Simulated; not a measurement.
Computed with an electronic-structure code on PBE0-D4/def2-TZVP structures; ΔE is electronic, products minus reactants. CCSD(T)/CBS is the MP2 limit (def2-TZVPP, def2-QZVPP) plus CCSD(T) − MP2 in def2-TZVPP, frozen cores. DFT in def2-TZVPP. B3LYP here is the variant with VWN-RPA as its local correlation; programs differ in this. Each species was taken in one conformer, which may not be the lowest.

Reaction (isomerisation): `CC1(N)CO1` → `COCC=N`

**Question.** Is it downhill or uphill in electronic energy at CCSD(T)/CBS, and by how much? (An estimate is asked.)

**Answer.** The calculation gave: Uphill: ΔE = +25.9 kJ/mol.

**Question.** What do these levels give: PBE-D4, PBE, PBE0, B3LYP, HF/def2-TZVPP, SCS-MP2/def2-TZVPP, CCSD/def2-TZVPP, HF/def2-QZVPP, MP2/def2-QZVPP, HF/CBS(def2), MP2/CBS(def2), CCSD/CBS(def2)? (An estimate is asked.)

**Answer.** Computed: PBE-D4 35.5, PBE 34.5, PBE0 39.0, B3LYP 14.3, HF/def2-TZVPP 1.5, SCS-MP2/def2-TZVPP 25.4, CCSD/def2-TZVPP 21.2, HF/def2-QZVPP 1.6, MP2/def2-QZVPP 39.4, HF/CBS(def2) 1.6, MP2/CBS(def2) 40.9, CCSD/CBS(def2) 24.8 kJ/mol.

Largest T1 diagnostic among the species: 0.012.

From PBE to PBE0 (25 % exact exchange), in def2-TZVPP and without D4, ΔE moves by +4.5 kJ/mol. In def2-TZVPP, CCSD(T) changes the Hartree–Fock value by +20.8 kJ/mol (the triples alone add +1.1 kJ/mol) and MP2 changes it by +35.8 kJ/mol.

Wall times of runs on species here (12 atoms): PBE-D4/def2-TZVPP single point (2 runs), 2.4 to 3.1 s each; PBE0-D4/def2-TZVP relaxation (2 runs), 21 to 32 s each; MP2/def2-QZVPP single point (2 runs), 24 to 36 s each; CCSD(T)/def2-TZVPP single point (2 runs), 2.8 to 3.2 min each. They ran on 4 threads of Arm Neoverse V1. The hosts were shared, so the times are rough. The program was a development build.
